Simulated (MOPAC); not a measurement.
# C2H4N2O2 (oxamide) at PM6-DH2X, part 2 of 2

MOPAC 23.2.5. Earlier steps stand in the parts before.

## (3) The doublet cation: a single-point energy at PM6-DH2X

Input file calc.mop:

```
DOUBLET CHARGE=1 UHF DISP 1SCF PM6-DH2X AUX(PRECISION=6) T=10M THREADS=1
PM6-DH2X energy

N -0.150566 1 -1.816849 1 -0.222289 1
C 0.481699 1 -0.601377 1 -0.106991 1
O 1.691039 1 -0.461852 1 -0.157425 1
C -0.488347 1 0.594970 1 0.096122 1
N 0.144343 1 1.809801 1 0.215812 1
O -1.697848 1 0.455852 1 0.143496 1
H 0.381273 1 -2.662923 1 -0.357014 1
H -1.158661 1 -1.896981 1 -0.176649 1
H -0.387184 1 2.656035 1 0.350662 1
H 1.152545 1 1.889503 1 0.171552 1
```

On the command line:

```sh
mopac calc.mop
```

calc.out:

```text
MOPAC v23.2.5
PM6-DH2X CALCULATION RESULTS

 *  PM6-DH2X   - CORRECT DISPERSION, HALOGEN AND HYDROGEN BOND TERMS USING PM6-DH2X
 *  DOUBLET    - SPIN STATE DEFINED AS A DOUBLET
 *  UHF        - UNRESTRICTED HARTREE-FOCK CALCULATION
 *
 *
 *
 *                 CHARGE ON SYSTEM = +1
 *
 *
 *
 *  1SCF       - DO 1 SCF AND THEN STOP
 *  THREADS=1  - MULTI-THREADING NOT USED
 *  AUX        - OUTPUT AUXILIARY INFORMATION
 *  DISP       - PRINT DISPERSION AND HYDROGEN BOND ENERGIES
DOUBLET CHARGE=1 UHF DISP 1SCF PM6-DH2X AUX(PRECISION=6) T=10M THREADS=1
 PM6-DH2X energy

   ATOM   CHEMICAL          X               Y               Z
  NUMBER   SYMBOL      (ANGSTROMS)     (ANGSTROMS)     (ANGSTROMS)

     1       N         -0.15056600  *  -1.81684900  *  -0.22228900  *
     2       C          0.48169900  *  -0.60137700  *  -0.10699100  *
     3       O          1.69103900  *  -0.46185200  *  -0.15742500  *
     4       C         -0.48834700  *   0.59497000  *   0.09612200  *
     5       N          0.14434300  *   1.80980100  *   0.21581200  *
     6       O         -1.69784800  *   0.45585200  *   0.14349600  *
     7       H          0.38127300  *  -2.66292300  *  -0.35701400  *
     8       H         -1.15866100  *  -1.89698100  *  -0.17664900  *
     9       H         -0.38718400  *   2.65603500  *   0.35066200  *
    10       H          1.15254500  *   1.88950300  *   0.17155200  *

          CARTESIAN COORDINATES

    NO.       ATOM           X           Y           Z

     1         N         -0.1506     -1.8168     -0.2223
     2         C          0.4817     -0.6014     -0.1070
     3         O          1.6910     -0.4619     -0.1574
     4         C         -0.4883      0.5950      0.0961
     5         N          0.1443      1.8098      0.2158
     6         O         -1.6978      0.4559      0.1435
     7         H          0.3813     -2.6629     -0.3570
     8         H         -1.1587     -1.8970     -0.1766
     9         H         -0.3872      2.6560      0.3507
    10         H          1.1525      1.8895      0.1716

           Empirical Formula: C2 H4 N2 O2  =    10 atoms

      MOLECULAR POINT GROUP   :   C2h

 DOUBLET STATE CALCULATION

          UHF CALCULATION, NO. OF ALPHA ELECTRONS =   17
                           NO. OF BETA  ELECTRONS =   16

 -------------------------------------------------------------------------------
 DOUBLET CHARGE=1 UHF DISP 1SCF PM6-DH2X AUX(PRECISION=6) T=10M THREADS=1
 PM6-DH2X energy

     1SCF WAS SPECIFIED, SO BFGS WAS NOT USED
     SCF FIELD WAS ACHIEVED

                              PM6-DH2X CALCULATION

          FINAL HEAT OF FORMATION =        153.30750 KCAL/MOL =     641.43857 KJ/MOL

          TOTAL ENERGY            =     -28403.64732 KCAL/MOL = ELECTRONIC ENERGY + CORE-CORE REPULSION
          ENERGY OF ATOMS         =      28557.54734 KCAL/MOL
                              SUM =        153.90002 KCAL/MOL
          DISPERSION ENERGY       =         -0.52946 KCAL/MOL
          H-BOND ENERGY           =         -0.06307 KCAL/MOL
                              SUM =        153.30750 KCAL/MOL = FINAL HEAT OF FORMATION

          TOTAL ENERGY            =      -1231.69872 EV
          ELECTRONIC ENERGY       =      -4158.14401 EV
          CORE-CORE REPULSION     =       2926.44529 EV
          COSMO AREA              =        113.66 SQUARE ANGSTROMS
          COSMO VOLUME            =         97.96 CUBIC ANGSTROMS

          IONIZATION POTENTIAL    =         15.405593 EV
          ALPHA SOMO LUMO (EV)    =        -15.406 -6.796
          BETA  SOMO LUMO (EV)    =        -15.478 -9.551
          NO. OF ALPHA ELECTRONS  =         17
          NO. OF BETA  ELECTRONS  =         16
          MOLECULAR WEIGHT        =         88.0658         POINT GROUP:  C2h

          MOLECULAR DIMENSIONS (Angstroms)

            Atom       Atom       Distance
            H     9    H     7     5.42058
            O     6    O     3     3.22495
            O     3    H    10     0.00517

          SCF CALCULATIONS        =          1

          WALL-CLOCK TIME         =      0.023 SECONDS
          COMPUTATION TIME        =      0.028 SECONDS

   ATOM   CHEMICAL          X               Y               Z
  NUMBER   SYMBOL      (ANGSTROMS)     (ANGSTROMS)     (ANGSTROMS)

     1       N         -0.15056600  *  -1.81684900  *  -0.22228900  *
     2       C          0.48169900  *  -0.60137700  *  -0.10699100  *
     3       O          1.69103900  *  -0.46185200  *  -0.15742500  *
     4       C         -0.48834700  *   0.59497000  *   0.09612200  *
     5       N          0.14434300  *   1.80980100  *   0.21581200  *
     6       O         -1.69784800  *   0.45585200  *   0.14349600  *
     7       H          0.38127300  *  -2.66292300  *  -0.35701400  *
     8       H         -1.15866100  *  -1.89698100  *  -0.17664900  *
     9       H         -0.38718400  *   2.65603500  *   0.35066200  *
    10       H          1.15254500  *   1.88950300  *   0.17155200  *

                             CARTESIAN COORDINATES

   1    N       -0.150566000    -1.816849000    -0.222289000
   2    C        0.481699000    -0.601377000    -0.106991000
   3    O        1.691039000    -0.461852000    -0.157425000
   4    C       -0.488347000     0.594970000     0.096122000
   5    N        0.144343000     1.809801000     0.215812000
   6    O       -1.697848000     0.455852000     0.143496000
   7    H        0.381273000    -2.662923000    -0.357014000
   8    H       -1.158661000    -1.896981000    -0.176649000
   9    H       -0.387184000     2.656035000     0.350662000
  10    H        1.152545000     1.889503000     0.171552000

           Empirical Formula: C2 H4 N2 O2  =    10 atoms

      MOLECULAR POINT GROUP   :   C2h

          ALPHA EIGENVALUES
 -40.80835 -39.34136 -37.97666 -35.98618 -30.99314 -27.61620 -26.04098 -24.40909
 -23.45744 -22.80851 -21.88334 -20.36718 -20.15660 -20.07528 -18.30937 -15.91037
 -15.40559  -6.79607  -5.63723  -4.23745  -4.05801  -3.05019  -2.56964  -2.25687
  -1.22422  -0.97293   0.79965   1.90634

           BETA EIGENVALUES
 -39.44387 -37.96195 -37.84666 -35.84105 -30.58819 -27.25769 -25.61598 -24.11187
 -22.34165 -21.87327 -21.84214 -20.01858 -19.76232 -17.84332 -15.74154 -15.47758
  -9.55117  -5.83374  -5.04887  -4.21315  -4.02956  -2.81035  -2.46345  -1.86102
  -0.99956  -0.81862   0.78946   1.89731

              NET ATOMIC CHARGES AND DIPOLE CONTRIBUTIONS

  ATOM NO.   TYPE          CHARGE      No. of ELECS.   s-Pop       p-Pop
    1          N          -0.442498        5.4425     1.45798     3.98452
    2          C           0.463259        3.5367     1.07433     2.46241
    3          O          -0.413297        6.4133     1.86123     4.55207
    4          C           0.233405        3.7666     1.16576     2.60084
    5          N           0.073927        4.9261     1.46304     3.46303
    6          O          -0.123659        6.1237     1.87545     4.24821
    7          H           0.317706        0.6823     0.68229
    8          H           0.293137        0.7069     0.70686
    9          H           0.287102        0.7129     0.71290
   10          H           0.310917        0.6891     0.68908
 DIPOLE           X         Y         Z       TOTAL
 POINT-CHG.    -1.299     4.245     0.617     4.482
 HYBRID        -0.310     0.474     0.071     0.571
 SUM           -1.609     4.718     0.688     5.033

          ATOMIC ORBITAL ELECTRON POPULATIONS

     Atom    s        px        py        pz
    1  N   1.45798   1.19957   1.14096   1.64399
    2  C   1.07433   0.82539   0.83201   0.80502
    3  O   1.86123   1.22706   1.78846   1.53655
    4  C   1.16576   0.91844   0.89784   0.78456
    5  N   1.46304   1.23745   1.19087   1.03471
    6  O   1.87545   1.23036   1.80747   1.21038
    7  H   0.68229
    8  H   0.70686
    9  H   0.71290
   10  H   0.68908

                    (SZ)    =    0.500000
                    (S**2)  =    0.820994

          ATOMIC ORBITAL SPIN POPULATIONS

    Atom   Total    s     px     py     pz
         Atomic
    1  N -0.0198 -0.001 -0.001 -0.003 -0.015
    2  C  0.0056 -0.001 -0.000 -0.000  0.007
    3  O -0.0005  0.000 -0.001  0.000 -0.000
    4  C -0.3066 -0.011 -0.026 -0.045 -0.224
    5  N  1.0021  0.054  0.050  0.063  0.835
    6  O  0.4103  0.008  0.024  0.002  0.376
    7  H  0.0005  0.000
    8  H  0.0009  0.001
    9  H -0.0452 -0.045
   10  H -0.0471 -0.047

 *                    *
 * JOB ENDED NORMALLY *
 *                    *

 TOTAL JOB TIME:             0.04 SECONDS

 == MOPAC DONE ==
```

Run time: 0.06 s. Hardware: 1 thread of Arm Neoverse N1, shared host.

## (4) Results

This closing draws on all 2 parts.

Level: PM6-DH2X.

| quantity | value |
| --- | --- |
| run 2, PM6-DH2X: heat of formation | -83.1 kcal/mol |
| run 2, PM6-DH2X: lowest harmonic wavenumber | 49 cm⁻¹ |
| run 2, PM6-DH2X: highest harmonic wavenumber | 2812 cm⁻¹ |
| run 2, PM6-DH2X: zero-point energy | 172.8 kJ/mol |
| doublet cation: total energy | -45.26409 Eh |
| doublet cation: HOMO energy (over α and β) | -15.41 eV |
| doublet cation: LUMO energy (over α and β) | -9.55 eV |
| doublet cation: dispersion energy | -2.22 kJ/mol |
| doublet cation: heat of formation | 153.3 kcal/mol |
| doublet cation: ⟨S²⟩ | 0.821 |
| vertical ionisation energy (to the doublet cation) | 10.254 eV |

What this shows: The vertical ionisation energy comes to 10.25 eV (989 kJ/mol). All 24 modes (run 2, PM6-DH2X) are real, so the shape is a minimum at this level.
